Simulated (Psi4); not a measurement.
# CH2N2 (methanediimine) at r2SCAN/def2-TZVP

Aim: the energy change on altering one bond length of CH2N2 (methanediimine) at r2SCAN/def2-TZVP, from 2 runs. 

The results are computed with Psi4 1.11.

1 further run of the same task is left out (set aside as unsound or not needed).

### 1 The structure to begin with

The species is CH2N2 (5 atoms), meant as a singlet with charge 0. As SMILES, `N=C=N`. The shape is that of a PBE0-D4/def2-TZVP optimisation.

Bond lengths: N1–C2 1.217 Å, C2–N3 1.217 Å, N1–H4 1.010 Å, N3–H5 1.010 Å. Angles: N1–C2–N3 171.2°, C2–N1–H4 119.5°, C2–N3–H5 119.5°.

### 2 The energy at r2SCAN/def2-TZVP

Contents of job.in:

```
memory 1600 mb

molecule m {
  0 1
  N     -1.223010    -0.197100    -0.034990
  C     -0.008090    -0.139620    -0.075660
  N      1.197320    -0.245880    -0.204970
  H     -1.767940     0.622550    -0.262140
  H      1.801730    -0.039940     0.577760
  units angstrom
  symmetry c1
  no_reorient
  no_com
}

set basis def2-TZVP
set puream true
set e_convergence 1e-09
set d_convergence 1e-08
set scf_type pk
set dft_radial_points 99
set dft_spherical_points 590

energy_value = energy("r2scan")
print_variables()
```

Launch:

```sh
$ psi4 job.in job.out -n 1
```

job.out:

```text
[...]
  Running in c1 symmetry.
[...]
  Nuclear repulsion =   60.379960303227129
[...]
  Multiplicity = 1
[...]
  Nalpha       = 11
  Nbeta        = 11
[...]
    Number of basis functions: 105
[...]
   @RKS iter   1:  -148.45162049605949   -1.62903e-01   8.39062e-03 ADIIS/DIIS
[...]
   @RKS iter  11:  -148.76583582146802   -4.86011e-12   3.11122e-09 DIIS
[...]
    Orbital Energies [Eh]
    ---------------------
    Doubly Occupied:
       1A    -14.173109     2A    -14.173099     3A    -10.132985
       4A     -0.931668     5A     -0.867998     6A     -0.566237
       7A     -0.519484     8A     -0.387281     9A     -0.378594
      10A     -0.265238    11A     -0.264287
[...]
  @RKS Final Energy:  -148.76583582146802
   => Energetics <=
    Nuclear Repulsion Energy =             60.3799603032271293
    One-Electron Energy =                -320.0205851077969896
    Two-Electron Energy =                 130.7629583130739661
    DFT Exchange-Correlation Energy =     -19.8881693299720972
    Empirical Dispersion Energy =           0.0000000000000000
    VV10 Nonlocal Energy =                  0.0000000000000000
    Total Energy =                       -148.7658358214680163
[...]
 Multipole Moments:
 ------------------------------------------------------------------------------------
     Multipole            Electronic (a.u.)      Nuclear  (a.u.)        Total (a.u.)
 ------------------------------------------------------------------------------------
 L = 1.  Multiply by 2.5417464519 to convert [e a0] to [Debye]
 Dipole X            :          0.4085748           -0.3677029            0.0408719
 Dipole Y            :          7.0480598           -6.3418642            0.7061956
 Dipole Z            :          3.8181430           -3.4356355            0.3825075
 Magnitude           :                                                    0.8041734
[...]
```

Wall time 17 s (1 thread of AMD EPYC 9R45 (Zen 5), shared host); peak memory 0.65 GiB.

### 3 The distorted shape: energy and gradient at r2SCAN/def2-TZVP

Contents of input.dat:

```
memory 1.6 GB

molecule {
  N     -0.787089    -0.852786     0.146720
  C      0.427831    -0.795306     0.106050
  N      1.633241    -0.901566    -0.023260
  H     -1.767940     0.622550    -0.262140
  H      2.237651    -0.695626     0.759470
  symmetry c1
}

set {
  basis def2-TZVP
  puream true
  e_convergence 1e-09
  d_convergence 1e-08
  scf_type pk
  dft_radial_points 99
  dft_spherical_points 590
}

e_tot = gradient("r2scan")
print_variables()
```

Launch:

```sh
$ psi4 -i input.dat -o output.dat -n 1
```

output.dat:

```text
[...]
  Running in c1 symmetry.
[...]
  Nuclear repulsion =   58.078420079110721
[...]
  Multiplicity = 1
[...]
  Nalpha       = 11
  Nbeta        = 11
[...]
    Number of basis functions: 105
[...]
   @RKS iter   1:  -148.14662748381821   -5.75334e-02   8.95392e-03 DIIS/ADIIS
[...]
   @RKS iter  14:  -148.63466596392553   -7.10543e-13   2.45997e-09 DIIS
[...]
    Orbital Energies [Eh]
    ---------------------
    Doubly Occupied:
       1A    -14.200787     2A    -14.192302     3A    -10.127228
       4A     -0.933401     5A     -0.855552     6A     -0.556736
       7A     -0.412495     8A     -0.389829     9A     -0.375846
      10A     -0.266263    11A     -0.263901
[...]
  @RKS Final Energy:  -148.63466596392553
   => Energetics <=
    Nuclear Repulsion Energy =             58.0784200791107210
    One-Electron Energy =                -315.4406677643129342
    Two-Electron Energy =                 128.4324709002027589
    DFT Exchange-Correlation Energy =     -19.7048891789261020
    Empirical Dispersion Energy =           0.0000000000000000
    VV10 Nonlocal Energy =                  0.0000000000000000
    Total Energy =                       -148.6346659639255279
[...]
 Multipole Moments:
 ------------------------------------------------------------------------------------
     Multipole            Electronic (a.u.)      Nuclear  (a.u.)        Total (a.u.)
 ------------------------------------------------------------------------------------
 L = 1.  Multiply by 2.5417464519 to convert [e a0] to [Debye]
 Dipole X            :          0.6214602           -0.3385649            0.2828953
 Dipole Y            :         -0.7552320            1.4570776            0.7018457
 Dipole Z            :          0.0650742            0.3100756            0.3751498
 Magnitude           :                                                    0.8446032
[...]
  -Total Gradient:
     Atom            X                  Y                   Z
    ------   -----------------  -----------------  -----------------
       1        0.048452070804    -0.038993093814     0.010230876994
       2        0.021336193285    -0.020762511638     0.000909336414
       3       -0.022408282101     0.005016282286     0.007096471605
       4       -0.047041991918     0.054622237957    -0.014636021496
       5       -0.000400708616    -0.000183657430    -0.003608869598
[...]
```

It took 26 s on 1 thread of AMD EPYC 9R45 (Zen 5), shared host; peak memory 0.66 GiB.

### 4 Results

At r2SCAN/def2-TZVP:

```
                                                         quantity          value
                                        first shape: total energy  -148.76584 Eh
                                       first shape: dipole moment         2.04 D
                                         first shape: HOMO energy       -7.19 eV
                                         first shape: LUMO energy        0.00 eV
                                       first shape: HOMO–LUMO gap        7.19 eV
                                    distorted shape: total energy  -148.63467 Eh
                                   distorted shape: dipole moment         2.15 D
                                     distorted shape: HOMO energy       -7.18 eV
                                     distorted shape: LUMO energy       -4.66 eV
                                   distorted shape: HOMO–LUMO gap        2.52 eV
                        distorted shape: largest force on an atom     3.782 eV/Å
energy change with the N1–H4 bond stretched from 1.010 to 1.818 Å       3.569 eV
```

In words: One bond (distorted shape) is far stretched, which a spin-restricted single reference describes badly; a broken-symmetry solution may lie lower. With the N1–H4 bond stretched from 1.010 to 1.818 Å the energy rises by 3.57 eV (82 kcal/mol). The first shape isn't relaxed at this level, so the change isn't measured from a minimum. A restricted reference can't describe the breaking bond well at this length.
